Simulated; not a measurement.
Computed with an electronic-structure code on PBE0-D4/def2-TZVP structures; ΔE is electronic, products minus reactants. CCSD(T)/CBS is the MP2 limit (def2-TZVPP, def2-QZVPP) plus CCSD(T) − MP2 in def2-TZVPP, frozen cores. This one scheme is used for every species. Functionals use def2-TZVPP. B3LYP here is the variant with VWN-RPA as its local correlation; programs differ in this. Each species was taken in one conformer, which may not be the lowest.

Reaction (formal exchange of groups at a B–H bond): `[BH]` + `C/C(=C/F)CO` → `[B]F` + `C=C(C)CO`

Question: Is it downhill or uphill in electronic energy at CCSD(T)/CBS, and by how much? (An estimate is asked.)

Answer: The calculation gave: Downhill: ΔE = -88.7 kcal/mol.

Question: What do these levels give: ωB97X-V, ωB97M-V, B2PLYP, PBE, r2SCAN, B3LYP, SCS-MP2/def2-TZVPP, CCSD(T)/def2-TZVPP, HF/def2-QZVPP, MP2/def2-QZVPP, HF/CBS(def2), CCSD/CBS(def2)? (Estimate.)

Answer: the program gave: ωB97X-V -88.1, ωB97M-V -90.3, B2PLYP -90.5, PBE -89.2, r2SCAN -91.2, B3LYP -89.3, SCS-MP2/def2-TZVPP -89.8, CCSD(T)/def2-TZVPP -88.1, HF/def2-QZVPP -87.3, MP2/def2-QZVPP -92.9, HF/CBS(def2) -87.3, CCSD/CBS(def2) -88.0 kcal/mol.

Largest T1 diagnostic among the species: 0.016.

In def2-TZVPP, CCSD(T) changes the Hartree–Fock value by −1.3 kcal/mol (the triples alone add −0.8 kcal/mol) and MP2 changes it by −5.5 kcal/mol.

Wall-clock times of runs on species here (2 to 13 atoms): B97M-V/def2-TZVPP single point (2 runs), 0.51 to 1 s each on 2 threads; CCSD(T)/def2-TZVPP single point (4 runs), 0.31 s to 6.7 min each on 2 to 4 threads. They ran on various AMD EPYC and Arm Neoverse processors. The hosts were shared with other jobs. The program was a development build.
